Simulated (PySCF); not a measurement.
**[NO2]+ (SMILES O=[N+]=O): RPA/STO-6G**

What is the vertical ionisation energy of [NO2]+ at RPA/STO-6G? Input form: a Python script.

The results are computed with PySCF 2.14.0.

### 1 Starting point

[NO2]+: 3 atoms, total charge +1, spin state singlet. As SMILES, `O=[N+]=O`. The coordinates come from a GFN2-xTB relaxation.

Bond lengths: O1–N2 1.091 Å, N2–O3 1.091 Å. Angles: O1–N2–O3 180.0°.

### 2 The energy at RPA/STO-6G

File start.xyz:

```xyz
3

O     -0.563200     0.911190    -0.206000
N     -0.000010    -0.000010     0.000000
O      0.563210    -0.911180     0.206000
```

File input.py:

```python
from pyscf import gto
from pyscf.gw.rpa import RPA

molecule = gto.Mole()
molecule.atom = 'start.xyz'
molecule.spin = 0
molecule.basis = 'sto-6g'
molecule.verbose = 3
molecule.charge = 1
molecule.max_memory = 1860
molecule.build()

myscf = molecule.RHF()
myscf.conv_tol = 1e-10
myscf.kernel()
if not myscf.converged:
    myscf = myscf.newton().run(myscf.mo_coeff, myscf.mo_occ)

rpa = RPA(myscf, frozen=3)
rpa.kernel()
e_exx = myscf.e_tot
energy = e_exx + rpa.e_corr
print('Final energy', energy)
```

Run with:

```bash
$ OMP_NUM_THREADS=1 python input.py
```

What it wrote:

```text
converged SCF energy = -202.830142868755

WARN: Even tempered Gaussians are generated as DF auxbasis for  O N

E(RPA) = -203.055787780166  E_corr = -0.229769655561522  E_hf = -202.826018124604
Final energy -203.05991252431633
```

Wall time 0.84 s (1 thread of Arm Neoverse V2, shared host); peak memory 0.12 GiB.

### 3 Doublet [NO2]2+, same level

File job.py:

```python
from pyscf import gto, scf
from pyscf.gw.urpa import URPA

mol = gto.M(
    atom='''
O     -1.064294     1.721900    -0.389284
N     -0.000019    -0.000019     0.000000
O      1.064313    -1.721881     0.389284
''',
    verbose=4,
    spin=1,
    max_memory=1860,
    unit='bohr',
    charge=2,
    basis='sto-6g',
)

myscf = scf.UHF(mol)
myscf.conv_tol = 1e-10
myscf.kernel()
if not myscf.converged:
    myscf = myscf.newton().run(myscf.mo_coeff, myscf.mo_occ)

rpa = URPA(myscf, frozen=3)
rpa.kernel()
e_exx = myscf.e_tot
etot = e_exx + rpa.e_corr
print('E = %.10f Eh' % etot)
```

Run with:

```bash
$ OMP_NUM_THREADS=1 python job.py
```

What it wrote:

```text
PySCF version 2.14.0

[INPUT] num. atoms = 3
[INPUT] num. electrons = 21
[INPUT] charge = 2
[INPUT] spin (= nelec alpha-beta = 2S) = 1
[INPUT] symmetry False subgroup None
[INPUT] Mole.unit = bohr
[INPUT] Symbol           X                Y                Z      unit          X                Y                Z       unit  Magmom
[INPUT]  1 O     -0.563200130519   0.911190239483  -0.206000221376 AA   -1.064294000000   1.721900000000  -0.389284000000 Bohr   0.0
[INPUT]  2 N     -0.000010054367  -0.000010054367   0.000000000000 AA   -0.000019000000  -0.000019000000   0.000000000000 Bohr   0.0
[INPUT]  3 O      0.563210184886  -0.911180185116   0.206000221376 AA    1.064313000000  -1.721881000000   0.389284000000 Bohr   0.0

nuclear repulsion = 69.856910147394
number of shells = 9
number of NR pGTOs = 90
number of NR cGTOs = 15
basis = sto-6g
ecp = {}

******** <class 'pyscf.scf.uhf.UHF'> ********
method = UHF
initial guess = minao
damping factor = 0
level_shift factor = 0
DIIS = <class 'pyscf.scf.diis.CDIIS'>
diis_start_cycle = 1
diis_space = 8
diis_damp = 0
SCF conv_tol = 1e-10
SCF conv_tol_grad = None
SCF max_cycles = 50
direct_scf = True
direct_scf_tol = 1e-13
number electrons alpha = 11  beta = 10
Set gradient conv threshold to 1e-05
init E= -204.753796259555
[... the frontier-level lines of each cycle are left out ...]


[... 49 lines left out ...]
converged SCF energy = -201.98689314385  <S^2> = 0.93984321  2S+1 = 2.1815987
[... 7 lines left out ...]
WARN: Even tempered Gaussians are generated as DF auxbasis for  N O
[... 6 lines left out ...]
******** <class 'pyscf.df.df.DF'> ********
auxbasis = auxmol.basis = {'N': [[0, [np.float64(1512.9285033984), 1]], [0, [np.float64(756.4642516992), 1]], [0, [np.float64(378.2321258496), 1]], [0, [np.float64(189.1160629248), 1]], [0, [np.float64(94.5580314624), 1]], [0, [np.float64(47.2790157312), 1]], [0, [np.float64(23.6395078656), 1]], [0, [np.float64(11.8197539328), 1]], [0, [np.float64(5.9098769664), 1]], [0, [np.float64(2.9549384832), 1]], [0, [np.float64(1.4774692416), 1]], [0, [np.float64(0.7387346208), 1]], [0, [np.float64(0.3693673104), 1]], [1, [np.float64(378.2321258496), 1]], [1, [np.float64(189.1160629248), 1]], [1, [np.float64(94.5580314624), 1]], [1, [np.float64(47.2790157312), 1]], [1, [np.float64(23.6395078656), 1]], [1, [np.float64(11.8197539328), 1]], [1, [np.float64(5.9098769664), 1]], [1, [np.float64(2.9549384832), 1]], [1, [np.float64(1.4774692416), 1]], [1, [np.float64(0.7387346208), 1]], [1, [np.float64(0.3693673104), 1]], [2, [np.float64(47.2790157312), 1]], [2, [np.float64(23.6395078656), 1]], [2, [np.float64(11.8197539328), 1]], [2, [np.float64(5.9098769664), 1]], [2, [np.float64(2.9549384832), 1]], [2, [np.float64(1.4774692416), 1]], [2, [np.float64(0.7387346208), 1]], [2, [np.float64(0.3693673104), 1]]], 'O': [[0, [np.float64(2014.253924352), 1]], [0, [np.float64(1007.126962176), 1]], [0, [np.float64(503.563481088), 1]], [0, [np.float64(251.781740544), 1]], [0, [np.float64(125.890870272), 1]], [0, [np.float64(62.945435136), 1]], [0, [np.float64(31.472717568), 1]], [0, [np.float64(15.736358784), 1]], [0, [np.float64(7.868179392), 1]], [0, [np.float64(3.934089696), 1]], [0, [np.float64(1.967044848), 1]], [0, [np.float64(0.983522424), 1]], [0, [np.float64(0.491761212), 1]], [1, [np.float64(503.563481088), 1]], [1, [np.float64(251.781740544), 1]], [1, [np.float64(125.890870272), 1]], [1, [np.float64(62.945435136), 1]], [1, [np.float64(31.472717568), 1]], [1, [np.float64(15.736358784), 1]], [1, [np.float64(7.868179392), 1]], [1, [np.float64(3.934089696), 1]], [1, [np.float64(1.967044848), 1]], [1, [np.float64(0.983522424), 1]], [1, [np.float64(0.491761212), 1]], [2, [np.float64(62.945435136), 1]], [2, [np.float64(31.472717568), 1]], [2, [np.float64(15.736358784), 1]], [2, [np.float64(7.868179392), 1]], [2, [np.float64(3.934089696), 1]], [2, [np.float64(1.967044848), 1]], [2, [np.float64(0.983522424), 1]], [2, [np.float64(0.491761212), 1]]]}
Lowest orbital energy difference: ( 7.2694e-01,  5.5383e-01)
E(URPA) = -202.169779292709  E_corr = -0.186029550786799  E_hf = -201.983749741922
E = -202.1729226946 Eh
```

Wall time 0.84 s (1 thread of Arm Neoverse V2, shared host); peak memory 0.12 GiB.

### 4 What came out

Level: RPA/STO-6G, 3 core orbitals frozen.

| quantity | value |
| --- | --- |
| singlet [NO2]+: total energy | -203.05991 Eh |
| singlet [NO2]+: HOMO energy (Hartree–Fock orbitals) | -24.27 eV |
| singlet [NO2]+: LUMO energy (Hartree–Fock orbitals) | -6.07 eV |
| singlet [NO2]+: HOMO–LUMO gap (Hartree–Fock orbitals) | 18.20 eV |
| singlet [NO2]+: RPA correlation energy (valence) | -229.8 mEh |
| doublet [NO2]2+: total energy | -202.17292 Eh |
| doublet [NO2]2+: HOMO energy (Hartree–Fock orbitals) (highest over α and β) | -36.87 eV |
| doublet [NO2]2+: LUMO energy (Hartree–Fock orbitals) (lowest over α and β) | -21.80 eV |
| doublet [NO2]2+: RPA correlation energy (valence) | -186.0 mEh |
| doublet [NO2]2+: ⟨S²⟩ | 0.940 |
| vertical ionisation energy (to the doublet dication) | 24.136 eV |

What this shows: Removing an electron at fixed nuclei costs 24.14 eV (2329 kJ/mol). Mulliken charges (singlet [NO2]+) of the mean-field density run from +0.20 on O1 to +0.59 on N2; they depend strongly on the basis. ⟨S²⟩ (doublet [NO2]2+) is 0.94 where a pure doublet has 0.75: the reference is spin-contaminated.
